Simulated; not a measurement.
Reaction: C3H7Cl (1-chloropropane, SMILES CCCCl) → C2H5 (SMILES [CH2]C, doublet) + CH2Cl (SMILES [CH2]Cl, doublet) (the C-C bond breaks)
Each species at its own B3LYP-D3(BJ)/def2-TZVP minimum, one conformer.

Wanted: bond dissociation energy (electronic), in kcal/mol. Radicals and triplets start from unrestricted determinants; spin-orbit coupling is neglected. CBS(X,Y): correlation extrapolated as X^-3, Hartree-Fock from the larger set. A bracket is a step between two methods taken in the basis named. The functionals are non-relativistic, so their misses hold any scalar relativity. Double hybrids freeze cores in their MP2 part. 'core' is core correlation in cc-pwCVTZ (1s frozen past Ne), 'X2C' scalar relativity in cc-pVTZ-DK, both at CCSD(T).

CCSD(T)/CBS(cc-pV(T+d)Z,cc-pV(Q+d)Z) + [CCSDT(Q) - CCSD(T)]/cc-pV(D+d)Z + core + X2C gives 95.0 kcal/mol.

**Question.** What does PBE/def2-TZVPD give here, and how do the other levels compare?

**Answer.** PBE gives 89.2 kcal/mol, 5.8 kcal/mol below it. Differences of the others: r2SCAN/def2-TZVPD -10.5; B3LYP/def2-TZVPD -9.6; PBE0/def2-TZVPD -5.8; wB97M-V/def2-TZVPD -0.8; B2PLYP/def2-TZVPD -5.2; CCSD(T)/CBS(cc-pV(T+d)Z,cc-pV(Q+d)Z) + core + X2C 0.1 kcal/mol. Nearer than PBE: wB97M-V/def2-TZVPD, B2PLYP/def2-TZVPD, CCSD(T)/CBS(cc-pV(T+d)Z,cc-pV(Q+d)Z) + core + X2C.
